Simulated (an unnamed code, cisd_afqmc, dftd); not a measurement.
System: CHCl3, charge 0, singlet. CHCl3 (SMILES ClC(Cl)Cl).
B3LYP-D3(BJ)/def2-TZVP minimum from the unnamed code:
```
C
H 1 1.0815
Cl 1 1.7758 2 107.69
Cl 1 1.7758 2 107.69 3 120.00
Cl 1 1.7758 2 107.69 3 -120.00
```
Charge 0, spin multiplicity 1.

Property: enthalpy of formation at 298 K (by atomisation, with harmonic B3LYP-D3(BJ) thermal terms and the atoms' measured values of the G2/97 table; no spin-orbit terms), in kcal/mol. Open shells are spin-unrestricted; no spin-orbit coupling. Cores are frozen in correlated methods. Rows without X2C or -DK are non-relativistic. The Monte Carlo rows (phaseless AFQMC, CISD trial, step 0.005/hartree) carry one-sigma bars that omit the constraint's bias. Outlying blocks are dropped, and bars are widened where a walk drifts. Over all cases where full CI ran beside it in this data, AFQMC minus full CI had a median of +0.1 mEh and passed +0.4 mEh in a tenth of the cases. CBS(X,Y): correlation extrapolated as X^-3, Hartree-Fock from the larger set (Q,5: extrapolated as (X+1)exp(-9√X)). A bracket is a step between two methods taken in the basis named. Functionals run without relativity, which enters their misses. 'core' is core correlation in cc-pwCVTZ (1s frozen past Ne), 'X2C' scalar relativity in cc-pVTZ-DK, both at CCSD(T). Where a partner has so few electrons that a lower coupled-cluster level is exact, that level stands in.

Measured: -24.7 kcal/mol, -103.5 kJ/mol (Active Thermochemical Tables 1.112 (ions: stationary electron), as tabulated in the package chemicals); atomic spin-orbit terms, which the calculations lack, would raise the computed values.

```
level                                                                                               program  enthalpy of formation at 298 K (kcal/mol)  error against that value
--------------------------------------------------------------------------------------  -------------------  -----------------------------------------  ------------------------
HF/cc-pV(D+d)Z                                                                                      unnamed                                      102.6                     127.3
HF/cc-pV(5+d)Z                                                                                      unnamed                                       94.9                     119.6
PBE-D4/def2-TZVPD                                                                           unnamed + dftd4                                      -44.2                     -19.5
r2SCANh/def2-TZVPD                                                                                  unnamed                                      -25.0                      -0.3
wB97M-V/def2-TZVPD                                                                                  unnamed                                      -28.3                      -3.6
CCSD/cc-pV(D+d)Z                                                                                    unnamed                                       18.2                      42.9
CCSD(T)/cc-pV(T+d)Z                                                                                 unnamed                                      -10.8                      13.9
AFQMC/CISD/cc-pV(T+d)Z                                                                           cisd_afqmc                                -11.7 ± 0.5                      13.0
CCSD(T)/CBS(cc-pV(Q+d)Z,cc-pV(5+d)Z) + [AFQMC/CISD - CCSD(T)]/cc-pV(T+d)Z + core + X2C  unnamed + cisd_afqmc                                -28.2 ± 0.5                      -3.5
CCSD(T)/CBS(cc-pV(Q+d)Z,cc-pV(5+d)Z) + [CCSDT(Q) - CCSD(T)]/cc-pV(D+d)Z + core + X2C                unnamed                                      -27.8                      -3.1
```

The highest level lies 3.1 kcal/mol below the tabulated value, which was not checked at its source. Most of that gap is the omitted spin-orbit lowering of the three Cl atoms, which would raise every row by the same amount, the functionals' included.
